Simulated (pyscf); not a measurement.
Concerted two-bond exchange: [F–GeH=GeH]• + H₂ → [F–GeH=GeH]• + H₂

Gas phase, doublet surface, charge 0. Bonds broken: Ge1–H3, H4–H7. Bonds formed: Ge1–H7, H3–H4. Optimised with ωB97X-D3(BJ)/def2-SVP in PySCF.

Transition state (Å):

```xyz
7

Ge    -1.7638    -0.6898    -0.0230
F      0.2253     1.3660     1.7907
H     -0.4596    -1.8079    -0.0335
H     -0.6175    -1.4999    -1.0837
Ge    -0.0751     1.1591     0.0623
H     -0.7149     2.5361    -0.3174
H     -1.3184    -0.9135    -1.6800
```

One imaginary mode, 1508i cm⁻¹; descent along it reached the two sides named.

```tsv
bond	change	reactant side (Å)	saddle	product side
Ge1–H3	breaks	1.587	1.718	3.3
H4–H7	breaks	0.761	1.091	3.2
Ge1–H7	forms	3.2	1.730	1.596
H3–H4	forms	2.9	1.106	0.761
```

Electronic energies relative to the separated reactants (kJ/mol):

| level | barrier | reaction energy | reverse barrier |
|---|---|---|---|
| ωB97X-D3(BJ)/def2-TZVP | 85.3 | 0.0 | 85.3 |
| PBE/def2-TZVP | 65.7 | 0.0 | 65.7 |
| r²SCAN/def2-TZVP | 70.2 | 0.0 | 70.2 |
| B3LYP-D3(BJ)/def2-TZVP | 84.3 | 0.0 | 84.3 |
| PBE0-D3(BJ)/def2-TZVP | 68.1 | 0.0 | 68.1 |
| M06-2X/def2-TZVP | 94.3 | 0.0 | 94.3 |
| ωB97M-D3(BJ)/def2-TZVP | 80.7 | 0.0 | 80.7 |
| HF/def2-TZVP | 130.6 | 0.0 | 130.6 |

With ωB97M-D3(BJ)/def2-TZVP energies and thermal terms (ideal gas, 1 atm, RRHO with modes under 100 cm⁻¹ raised to 100, one conformer, R ln 2 for chiral ones without a mode under 150 cm⁻¹), in kJ/mol:

```
T (K)   ΔH‡    ΔG‡   ΔH   ΔG
-----  ----  -----  ---  ---
298    82.1  117.1  0.0  0.0
600    78.1  154.5  0.0  0.0
900    77.4  193.0  0.0  0.0
1200   78.2  231.4  0.0  0.0
```

At the saddle there is also a short Ge–H contact that neither side keeps. One saddle was located; it need not be the lowest between these sides. Elements up to Kr have no core potential and no relativistic terms here.
